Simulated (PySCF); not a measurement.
Work out the structure from these simulated measurements.

Formula: C4H9NO.

| Item | Value |
| --- | --- |
| 13C NMR | chemical shifts (computed TMS as zero) by class: 172.6 (1 C), 39.2 (1 C), 21.5 (1 C), 15.9 (1 C) ppm [GIAO PBE0/pcSseg-1] |
| Rotational structure | rotational constants A, B, C: 8.807, 1.862, 1.582 GHz [GFN2-xTB] |
| Dipole | 3.66 D [PBE0/pcSseg-1] |
| 1H NMR | chemical shifts (computed TMS as zero) by class: 4.69 (1 H), 4.53 (1 H), 1.95 (2 H), 1.67 (2 H), 0.97 (3 H) ppm [GIAO PBE0/pcSseg-1] |
| NMR, other nuclei | isotropic shieldings of nuclei other than C and H, by class: 154 (1 N), -85 (1 O) ppm [GIAO PBE0/pcSseg-1] |

Gas-phase values; electronic properties from PySCF, density fitting. Levels stand in brackets. The structure is a single GFN2-xTB conformer in the gas phase; no vibrational or solvent corrections. NMR classes are plain means over equivalent atoms (diastereotopic ones count apart unless rotation or inversion swaps them), as if these changed places fast.

Question: Propose a structure and show how it fits.

Answer: Numbering: `[CH3:1][CH2:2][CH2:3][C:4]([NH2:5])=[O:6]`. Its formula, C4H9NO, gives 1 degree of unsaturation: 0 rings and 1 π bond in the structure found. 4 carbons fall into 4 classes; from least to most shielded: amide carbonyl carbon [C4] (172.6 ppm), sp3 carbon next to a carbonyl [C3] (39.2 ppm), chain CH2 carbon [C2] (21.5 ppm), methyl carbon [C1] (15.9 ppm). Hydrogen classes from least to most shielded: 1 H on an amide nitrogen, N5 (4.69 ppm), 1 H on an amide nitrogen, N5 (4.53 ppm), 2 H on an sp3 carbon next to a carbonyl, C3 (1.95 ppm), 2 H on a chain CH2 carbon, C2 (1.67 ppm), 3 H on a methyl carbon, C1 (0.97 ppm, a mean of values up to 0.5 ppm apart in this geometry). The other shieldings belong to: 154 ppm, amide nitrogen [N5]; -85 ppm, amide oxygen [O6]. The optimised geometry has point group Cs and is an asymmetric top. Structure: `CCCC(N)=O`. Computed isomers that give other values at the same levels: `CCC(=O)NC` (13C chemical shifts (computed TMS as zero) by class: 172.2 (1 C), 30.7 (1 C), 26.2 (1 C), 10.4 (1 C) ppm); `CC(=O)N(C)C` (13C chemical shifts (computed TMS as zero) by class: 169.9 (1 C), 38.1 (1 C), 34.7 (1 C), 23.6 (1 C) ppm); `[H]/N=C(\C)COC` (rotational constant A: 5.668 GHz; this holds for the one conformer computed). The assignments are read from this structure; whether some other isomer fits the data as well wasn't checked.

Shape of the structure used: `[CH3:1][CH2:2][CH2:3][C:4]([NH2:5])=[O:6]`: C1–C2–C3–C4 180°, C2–C3–C4–N5 180°, H–N5–C4–C3 0°, H–N5–C4–C3 180°.

Time and hardware: 4 timed runs behind this (inputs of 15 atoms) took 15 to 34 s of wall time each, on one thread (processor not recorded).
